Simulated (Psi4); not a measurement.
# SiH4O2 (SMILES O[SiH2]O) at TPSS/def2-SVPD, part 2 of 2

Psi4 1.11. The steps go on from the part before.

### Step 3. The distorted shape at the same level

input.json reads:

```json
{
 "schema_name": "qcschema_input",
 "schema_version": 1,
 "molecule": {
  "schema_name": "qcschema_molecule",
  "schema_version": 2,
  "symbols": ["O", "Si", "O", "H", "H", "H", "H"],
  "geometry": [-5.87524167, -1.97127537, -1.65300202, 0.09715082, 0.79786127, 0.1497419, 2.40756777, -1.2634142, 0.34612224, -6.01037598, -2.67372436, -3.3167358, 0.99526206, 2.63246408, -1.76379478, -0.4333142, 1.98205814, 2.62970508, 2.30359504, -2.52484418, 1.64134052],
  "molecular_charge": 0,
  "molecular_multiplicity": 1,
  "fix_symmetry": "c1"
 },
 "driver": "energy",
 "model": {
  "method": "tpss",
  "basis": "def2-SVPD"
 },
 "keywords": {
  "puream": true,
  "e_convergence": 1e-09,
  "d_convergence": 1e-08,
  "scf_type": "pk",
  "dft_radial_points": 99,
  "dft_spherical_points": 590,
  "scf_properties": ["WIBERG_LOWDIN_INDICES", "MAYER_INDICES", "QUADRUPOLE"]
 }
}
```

On the command line:

```sh
$ psi4 --qcschema input.json -n 1 --memory 2200MB
```

stdout:

```text
Psi4 1.11 release

   => Loading Basis Set <=

    Name: DEF2-SVPD
    Role: ORBITAL
    Keyword: BASIS

         ---------------------------------------------------------
                                   SCF
                              RKS Reference
                        1 Threads,   2098 MiB Core
         ---------------------------------------------------------

  ==> Geometry <==

    Molecular point group: c1
    Full point group: C1

    Geometry (in Bohr), charge = 0, multiplicity = 1:

       Center              X                  Y                   Z               Mass
    ------------   -----------------  -----------------  -----------------  -----------------
         O           -5.001518127674    -1.502425286425    -1.379088518371    15.994914619570
         SI           0.970874362326     1.266711353575     0.423655401629    27.976926534650
         O            3.281291312326    -0.794564116425     0.620035741629    15.994914619570
         H           -5.136652437674    -2.204874276425    -3.042822298371     1.007825032230
         H            1.868985602326     3.101314163575    -1.489881278371     1.007825032230
         H            0.440409342326     2.450908223575     2.903618581629     1.007825032230
         H            3.177318582326    -2.055994096425     1.915254021629     1.007825032230

  Running in c1 symmetry.

  Rotational constants: A =      0.58333  B =      0.08221  C =      0.07473 [cm^-1]
  Rotational constants: A =  17487.88322  B =   2464.56147  C =   2240.24633 [MHz]
  Nuclear repulsion =   91.885847331423506

  Charge       = 0
  Multiplicity = 1
  Electrons    = 34
  Nalpha       = 17
  Nbeta        = 17

  ==> Algorithm <==

  SCF Algorithm Type is PK.
  DIIS enabled.
  MOM disabled.
  Fractional occupation disabled.
  Guess Type is SAD.
  Energy threshold   = 1.00e-09
  Density threshold  = 1.00e-08
  Integral threshold = 1.00e-12

  ==> Primary Basis <==

  Basis Set: DEF2-SVPD
    Blend: DEF2-SVPD
    Number of shells: 44
    Number of basis functions: 102
    Number of Cartesian functions: 108
    Spherical Harmonics?: true
    Max angular momentum: 2

  ==> DFT Potential <==

   => LibXC <=

    Version 7.1.2

   => Composite Functional: TPSS <=

    TPSS Meta-GGA XC Functional

    Deriv               =              1
    GGA                 =           TRUE
    Meta                =           TRUE

    Exchange Hybrid     =          FALSE
    MP2 Hybrid          =          FALSE

   => Exchange Functionals <=

    1.0000   XC_MGGA_X_TPSS

   => Correlation Functionals <=

    1.0000   XC_MGGA_C_TPSS

   => LibXC Density Thresholds  <==

    XC_MGGA_C_TPSS:  1.00E-15
    XC_MGGA_X_TPSS:  1.00E-15

   => Molecular Quadrature <=

    Radial Scheme          =       TREUTLER
    Pruning Scheme         =           NONE
    Nuclear Scheme         =       TREUTLER

    Blocking Scheme        =         OCTREE
    BS radius alpha        =              1
    Pruning alpha          =              1
    Radial Points          =             99
    Spherical Points       =            590
    Total Points           =         395805
    Total Blocks           =           2861
    Max Points             =            256
    Max Functions          =            100
    Weights Tolerance      =       1.00E-15

  ==> Integral Setup <==

  Using in-core PK algorithm.
   Calculation information:
      Number of atoms:                   7
      Number of AO shells:              44
      Number of primitives:             74
      Number of atomic orbitals:       108
      Number of basis functions:       102

      Integral cutoff                 1.00e-12
      Number of threads:                 1

  Performing in-core PK
  Using 27599262 doubles for integral storage.
  We computed 428398 shell quartets total.
  Whereas there are 490545 unique shell quartets.

  ==> DiskJK: Disk-Based J/K Matrices <==

    J tasked:                  Yes
    K tasked:                   No
    wK tasked:                  No
    Memory [MiB]:              825
    Schwarz Cutoff:          1E-12

  Cached 25.0% of DFT collocation blocks in 0.578 [GiB].

  Minimum eigenvalue in the overlap matrix is 6.5532259424E-04.
  Reciprocal condition number of the overlap matrix is 9.8762731095E-05.
    Using symmetric orthogonalization.

  ==> Pre-Iterations <==

  SCF Guess: Superposition of Atomic Densities via on-the-fly atomic UHF (no occupation information).

   -------------------------
    Irrep   Nso     Nmo
   -------------------------
     A        102     102
   -------------------------
    Total     102     102
   -------------------------

  ==> Iterations <==

                        Total Energy        Delta E     RMS |[F,P]|

   @RKS iter SAD:  -441.39375718743861   -4.41394e+02   0.00000e+00
   @RKS iter   1:  -441.43046414613366   -3.67070e-02   1.14440e-02 DIIS/ADIIS
   @RKS iter   2:  -430.46911040571666    1.09614e+01   2.41048e-02 DIIS/ADIIS
   @RKS iter   3:  -441.65863235768722   -1.11895e+01   8.00202e-03 DIIS/ADIIS
   @RKS iter   4:  -441.80759854169605   -1.48966e-01   7.61455e-03 DIIS/ADIIS
   @RKS iter   5:  -442.03453800236224   -2.26939e-01   2.52113e-03 DIIS/ADIIS
   @RKS iter   6:  -441.35840779700789    6.76130e-01   6.59417e-03 DIIS/ADIIS
   @RKS iter   7:  -441.88328688091889   -5.24879e-01   4.93455e-03 DIIS/ADIIS
   @RKS iter   8:  -442.04890974770257   -1.65623e-01   2.09832e-03 DIIS/ADIIS
   @RKS iter   9:  -442.06982675998802   -2.09170e-02   1.18257e-03 DIIS/ADIIS
   @RKS iter  10:  -442.05967027926721    1.01565e-02   1.68385e-03 DIIS/ADIIS
   @RKS iter  11:  -442.06391894308427   -4.24866e-03   1.49055e-03 DIIS/ADIIS
   @RKS iter  12:  -442.07982690127233   -1.59080e-02   9.28386e-05 DIIS
   @RKS iter  13:  -442.07955795013731    2.68951e-04   2.07522e-04 DIIS/ADIIS
   @RKS iter  14:  -442.07986554179467   -3.07592e-04   3.75056e-05 DIIS
   @RKS iter  15:  -442.07987641326343   -1.08715e-05   1.18515e-06 DIIS
   @RKS iter  16:  -442.07987635929254    5.39709e-08   3.04089e-06 DIIS
   @RKS iter  17:  -442.07987641900667   -5.97141e-08   1.31184e-06 DIIS
   @RKS iter  18:  -442.07987643164233   -1.26357e-08   1.17857e-07 DIIS
   @RKS iter  19:  -442.07987643174476   -1.02432e-10   1.27518e-08 DIIS
   @RKS iter  20:  -442.07987643174653   -1.76215e-12   2.05247e-09 DIIS
  Energy and wave function converged.

  ==> Post-Iterations <==

   Electrons on quadrature grid:
      Ntotal   =   34.0000001099 ; deviation = 1.099e-07

    Orbital Energies [Eh]
    ---------------------

    Doubly Occupied:

       1A    -65.776297     2A    -18.972451     3A    -18.849707
       4A     -5.212015     5A     -3.593634     6A     -3.591000
       7A     -3.587815     8A     -0.994040     9A     -0.809442
      10A     -0.578527    11A     -0.474207    12A     -0.401656
      13A     -0.377584    14A     -0.346716    15A     -0.326147
      16A     -0.210595    17A     -0.188652

    Virtual:

      18A     -0.179219    19A     -0.056939    20A      0.002934
      21A      0.008908    22A      0.016468    23A      0.032386
      24A      0.052661    25A      0.074613    26A      0.090789
      27A      0.093272    28A      0.118083    29A      0.130280
      30A      0.150787    31A      0.157802    32A      0.171268
      33A      0.185687    34A      0.200749    35A      0.207274
      36A      0.209822    37A      0.222530    38A      0.240070
      39A      0.246556    40A      0.265269    41A      0.287600
      42A      0.297148    43A      0.309428    44A      0.321314
      45A      0.345852    46A      0.359073    47A      0.361374
      48A      0.376980    49A      0.389109    50A      0.419460
      51A      0.432138    52A      0.451463    53A      0.474104
      54A      0.514453    55A      0.521605    56A      0.552579
      57A      0.565814    58A      0.577661    59A      0.607031
      60A      0.627322    61A      0.643007    62A      0.654565
      63A      0.700723    64A      0.721702    65A      0.739572
      66A      0.751472    67A      0.804706    68A      0.839716
      69A      0.944610    70A      1.010573    71A      1.037575
      72A      1.088001    73A      1.165770    74A      1.174192
      75A      1.189717    76A      1.262152    77A      1.292100
      78A      1.523592    79A      1.600217    80A      1.652477
      81A      1.659031    82A      1.714680    83A      1.732612
      84A      1.782183    85A      1.804288    86A      1.823847
      87A      1.857190    88A      1.949772    89A      2.043651
      90A      2.206131    91A      2.252115    92A      2.307826
      93A      2.735229    94A      2.835911    95A      2.855063
      96A      2.865412    97A      2.923698    98A      3.063309
      99A      3.074391   100A      3.085169   101A      3.787329
     102A      3.912333

    Final Occupation by Irrep:
              A
    DOCC [    17 ]
    NA   [    17 ]
    NB   [    17 ]

  @RKS Final Energy:  -442.07987643174653

   => Energetics <=

    Nuclear Repulsion Energy =             91.8858473314235056
    One-Electron Energy =                -792.4105389629255569
    Two-Electron Energy =                 297.9027933757433857
    DFT Exchange-Correlation Energy =     -39.4579781759878543
    Empirical Dispersion Energy =           0.0000000000000000
    VV10 Nonlocal Energy =                  0.0000000000000000
    Total Energy =                       -442.0798764317465270

Computation Completed

Properties will be evaluated at   0.000000,   0.000000,   0.000000 [a0]

Properties computed using the SCF density matrix

 Multipole Moments:

 ------------------------------------------------------------------------------------
     Multipole            Electronic (a.u.)      Nuclear  (a.u.)        Total (a.u.)
 ------------------------------------------------------------------------------------

 L = 1.  Multiply by 2.5417464519 to convert [e a0] to [Debye]
 Dipole X            :          1.7580061            0.1804876            1.9384937
 Dipole Y            :         -0.1821176            0.6493977            0.4672802
 Dipole Z            :          0.5081578            0.1449224            0.6530802
 Magnitude           :                                                    2.0982427

 L = 2.  Multiply by 1.3450342976 to convert [e a0^2] to [Debye ang]
 Quadrupole XX       :       -368.3902720          339.6204277          -28.7698443
 Quadrupole XY       :        -70.1915970           68.1439729           -2.0476242
 Quadrupole XZ       :        -95.8085382           97.4243661            1.6158279
 Quadrupole YY       :        -88.1727632           70.2864011          -17.8863621
 Quadrupole YZ       :        -25.8376386           25.4148444           -0.4227942
 Quadrupole ZZ       :        -61.0594255           44.3811229          -16.6783026
 Traceless XX        :       -195.8494517          188.1911104           -7.6583413
 Traceless YY        :         84.3680570          -81.1429161            3.2251409
 Traceless ZZ        :        111.4813947         -107.0481943            4.4332004

 ------------------------------------------------------------------------------------

  Mayer Bond Indices:

  Irrep: 1 Size: 7 x 7

                 1                   2                   3                   4                   5

    1     0.00000000000000     0.67816083200099     0.08044269993589     1.06022325988988     0.03281016552268
    2     0.67816083200099     0.00000000000000     1.14794181662657     0.01591367766917     0.90773306847958
    3     0.08044269993589     1.14794181662657     0.00000000000000     0.00144676087454     0.01641633566961
    4     1.06022325988988     0.01591367766917     0.00144676087454     0.00000000000000     0.00065845909867
    5     0.03281016552268     0.90773306847958     0.01641633566961     0.00065845909867     0.00000000000000
    6     0.03669468760332     0.86643734134643     0.06794406891585     0.00209092599413     0.00746604978171
    7    -0.00525177551646     0.01248415889492     0.97010367329201    -0.00017550221620     0.00560557834894

                 6                   7

    1     0.03669468760332    -0.00525177551646
    2     0.86643734134643     0.01248415889492
    3     0.06794406891585     0.97010367329201
    4     0.00209092599413    -0.00017550221620
    5     0.00746604978171     0.00560557834894
    6     0.00000000000000    -0.01133343294860
    7    -0.01133343294860     0.00000000000000

  Atomic Valences:

 #  #
 Irrep: 1
      1:    1.883079869436299
      2:    3.628670895017659
      3:    2.284295355314461
      4:    1.080157581310192
      5:    0.970689656901186
      6:    0.969299640692834
      7:    0.971432699854615

  Wiberg Bond Indices using Orthogonal Lowdin Orbitals:

  Irrep: 1 Size: 7 x 7

                 1                   2                   3                   4                   5

    1     0.00000000000000     0.53148584093278     0.13154201061931     1.72700649097816     0.06443709781174
    2     0.53148584093278     0.00000000000000     1.62643817575497     0.04759289814336     0.90809878077465
    3     0.13154201061931     1.62643817575497     0.00000000000000     0.01150251018632     0.19212438910897
    4     1.72700649097816     0.04759289814336     0.01150251018632     0.00000000000000     0.00550011490366
    5     0.06443709781174     0.90809878077465     0.19212438910897     0.00550011490366     0.00000000000000
    6     0.06944489338407     0.91477151134649     0.17996654060879     0.00642640945614     0.11745990568261
    7     0.00461507642797     0.16567311691175     1.40808964025600     0.00038012694560     0.01103922985767

                 6                   7

    1     0.06944489338407     0.00461507642797
    2     0.91477151134649     0.16567311691175
    3     0.17996654060879     1.40808964025600
    4     0.00642640945614     0.00038012694560
    5     0.11745990568261     0.01103922985767
    6     0.00000000000000     0.01552719718608
    7     0.01552719718608     0.00000000000000

  Atomic Valences:

 #  #
 Irrep: 1
      1:    2.528531410154031
      2:    4.194060323864008
      3:    3.549663266534365
      4:    1.798408550613240
      5:    1.298659518139301
      6:    1.303596457664182
      7:    1.605324387585076

	total time  =         74 seconds =       1.23 minutes

    Psi4 run time: 0:01:13.95
```

The result, in JSON:

```text
{
 "driver": "energy",
 "model": {
  "method": "tpss",
  "basis": "def2-SVPD"
 },
 "success": true,
 "return_result": -442.0798764317465,
 "properties": {
  "calcinfo_nbasis": 102,
  "calcinfo_nmo": 102,
  "calcinfo_nalpha": 17,
  "calcinfo_nbeta": 17,
  "calcinfo_natom": 7,
  "nuclear_repulsion_energy": 91.8858473314235,
  "return_energy": -442.0798764317465,
  "scf_one_electron_energy": -792.4105389629256,
  "scf_two_electron_energy": 297.9027933757434,
  "scf_xc_energy": -39.457978175987854,
  "scf_dipole_moment": [1.9384937368721449, 0.46728019081784333, 0.6530802265224809],
  "scf_total_energy": -442.0798764317465,
  "scf_iterations": 20
 }
}
```

Run time: 76 s. Hardware: 1 thread of AMD EPYC 7B13 (Zen 3), shared host; peak memory 1 GiB.

### Step 4. What came out

This closing draws on all 2 parts.

Level: TPSS/def2-SVPD.

```
                                                          quantity          value
                                         first shape: total energy  -442.27386 Eh
                                        first shape: dipole moment         0.95 D
                                          first shape: HOMO energy       -7.63 eV
                                          first shape: LUMO energy       -0.50 eV
                                        first shape: HOMO–LUMO gap        7.12 eV
                                     distorted shape: total energy  -442.07988 Eh
                                    distorted shape: dipole moment         5.33 D
                                      distorted shape: HOMO energy       -5.13 eV
                                      distorted shape: LUMO energy       -4.88 eV
                                    distorted shape: HOMO–LUMO gap        0.26 eV
energy change with the O1–Si2 bond stretched from 1.642 to 3.612 Å       5.279 eV
```

In words: One bond (distorted shape) is far stretched, which a spin-restricted single reference describes badly; a broken-symmetry solution may lie lower. With the O1–Si2 bond stretched from 1.642 to 3.612 Å the energy rises by 5.28 eV (122 kcal/mol). The first shape isn't relaxed at this level, so the change isn't measured from a minimum. A restricted reference can't describe the breaking bond well at this length.
